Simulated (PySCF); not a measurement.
# TPSS/cc-pVDZ run of C2H5NO2 (SMILES N/C(O)=C\O)

Aim: the vertical ionisation energy of C2H5NO2 at TPSS/cc-pVDZ, from 2 runs. Input form: a Python script.

The calculation is run with PySCF 2.14.0.

2 further runs of the same task are left out: 2 set aside as unsound or not needed.

### 1 Starting point

C2H5NO2 has 10 atoms, charge 0, and is taken as a singlet. SMILES: `N/C(O)=C\O`. Geometry: relaxed at PBE0-D4/def2-TZVP. This is one conformer, not always the lowest.

Bond lengths: N1–C2 1.405 Å, C2–O3 1.373 Å, C2–C4 1.332 Å, C4–O5 1.357 Å, N1–H6 1.014 Å, N1–H7 1.014 Å, O3–H8 0.962 Å, C4–H9 1.083 Å, O5–H10 0.970 Å. Some angles: N1–C2–O3 115.0°, N1–C2–C4 119.5°, O3–C2–C4 125.5°, C2–C4–O5 123.1°, C2–N1–H6 111.4°, C2–N1–H7 111.4°, C2–O3–H8 109.4°, C2–C4–H9 123.4°, O5–C4–H9 113.5°, C4–O5–H10 105.2°.

### 2 A single-point energy at TPSS/cc-pVDZ

Contents of geometry.xyz:

```xyz
10

N      0.626700     1.158600     0.097800
C      0.030700    -0.020300    -0.380800
O      0.058900    -0.172600    -1.744700
C     -0.503100    -0.882600     0.482800
O     -0.503500    -0.683100     1.824900
H      0.167300     1.983300    -0.272900
H      1.606000     1.210300    -0.160600
H     -0.366300    -1.002700    -1.981800
H     -0.978200    -1.809000     0.183000
H     -0.055400     0.166900     1.955000
```

Contents of calc.py:

```python
from pyscf import gto, dft

system = gto.Mole()
system.atom = 'geometry.xyz'
system.charge = 0
system.basis = 'cc-pvdz'
system.verbose = 4
system.max_memory = 1860
system.build()

myscf = dft.RKS(system, xc='tpss')
myscf.grids.level = 5
myscf.conv_tol = 1e-10
myscf.kernel()
if not myscf.converged:
    myscf = myscf.newton().run(myscf.mo_coeff, myscf.mo_occ)

energy = myscf.e_tot
print('E = %.10f Eh' % energy)
```

Started as:

```
$ OMP_NUM_THREADS=1 python calc.py
```

The log of the run:

```text
PySCF version 2.14.0

[... 83 lines left out ...]
converged SCF energy = -284.4375553984
E = -284.4375553984 Eh
```

It took 60 s on 1 thread of Arm Neoverse V1, shared host; peak memory 0.53 GiB.

### 3 The doublet cation at the same level

Contents of input.xyz:

```xyz
10

N      0.626700     1.158600     0.097800
C      0.030700    -0.020300    -0.380800
O      0.058900    -0.172600    -1.744700
C     -0.503100    -0.882600     0.482800
O     -0.503500    -0.683100     1.824900
H      0.167300     1.983300    -0.272900
H      1.606000     1.210300    -0.160600
H     -0.366300    -1.002700    -1.981800
H     -0.978200    -1.809000     0.183000
H     -0.055400     0.166900     1.955000
```

Contents of run.py:

```python
from pyscf import gto, dft

system = gto.Mole()
system.atom = 'input.xyz'
system.max_memory = 1860
system.basis = 'cc-pvdz'
system.charge = 1
system.verbose = 4
system.spin = 1
system.build()

ks = dft.UKS(system, xc='tpss')
ks.grids.level = 5
ks.conv_tol = 1e-10
ks.kernel()
if not ks.converged:
    ks = ks.newton().run(ks.mo_coeff, ks.mo_occ)

e_final = ks.e_tot
print(f'total energy: {e_final:.8f} hartree')
```

Started as:

```
$ OMP_NUM_THREADS=1 python run.py
```

The log of the run:

```text
PySCF version 2.14.0

[... 113 lines left out ...]
converged SCF energy = -284.158857460184  <S^2> = 0.75175431  2S+1 = 2.0017535
total energy: -284.15885746 hartree
```

It took 2.1 min on 1 thread of Arm Neoverse V1, shared host; peak memory 0.55 GiB.

### 4 Summary of results

Level: TPSS/cc-pVDZ.

| quantity | value |
| --- | --- |
| singlet C2H5NO2: total energy | -284.43756 Eh |
| singlet C2H5NO2: dipole moment | 1.51 D |
| singlet C2H5NO2: HOMO energy | -4.09 eV |
| singlet C2H5NO2: LUMO energy | 0.99 eV |
| singlet C2H5NO2: HOMO–LUMO gap | 5.08 eV |
| doublet cation: total energy | -284.15886 Eh |
| doublet cation: HOMO energy (highest over α and β) | -12.25 eV |
| doublet cation: LUMO energy (lowest over α and β) | -11.07 eV |
| doublet cation: ⟨S²⟩ | 0.752 |
| vertical ionisation energy (to the doublet cation) | 7.584 eV |

In words: Removing an electron at fixed nuclei costs 7.58 eV (175 kcal/mol). −ε(HOMO) before ionisation, 4.09 eV, is 3.49 eV below this ionisation energy. Mulliken charges (singlet C2H5NO2) run from -0.19 on O3 to +0.14 on H8; they depend strongly on the basis. Mulliken charges (doublet cation) run from -0.15 on N1 to +0.24 on C4.
